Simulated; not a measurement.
# Telling isomers of C2H2Al apart by their spectra

These gas-phase data were calculated for one isomer of C2H2Al at B3LYP-D4/def2-TZVP (harmonic, unscaled wavenumbers; equilibrium rotational constants with average atomic masses):

| Quantity | Value |
| --- | --- |
| rotational constants | 295.3, 4.579, 4.509 GHz |
| all wavenumbers above 1500 cm⁻¹ | 3087, 3037, 1691 |
| dipole moment | 1.38 D (PBE0/def2-TZVPD) |

Candidates:

(1) `C=[C][Al]`, a doublet
(2) `C#[C][AlH]`, a doublet

Assign the data to one candidate and say why.

Candidate (1). No mode falls between 3300 and 3560 cm⁻¹, where the ≡C–H stretch of (2) would stand.

The same quantities for all candidates:

```tsv
	rotational constants (GHz)	wavenumbers above 1500 cm⁻¹	dipole (D)	E above the lowest, B3LYP-D4/def2-TZVP (kcal/mol)
(1)	295.3, 4.579, 4.509	3087, 3037, 1691	1.38	0.0
(2)	273.8, 4.937, 4.85	3445, 2086, 1844	0.54	0.6
```

Open shells are spin-unrestricted. Programs: an electronic-structure code.

Timing: 6 timed runs behind this (inputs of 5 atoms) needed 1.8 to 20 s of wall time each (median 8.3 s), on 2 threads of Intel Xeon 6975P-C (Granite Rapids). The hosts were shared with other jobs. The program was a development build.
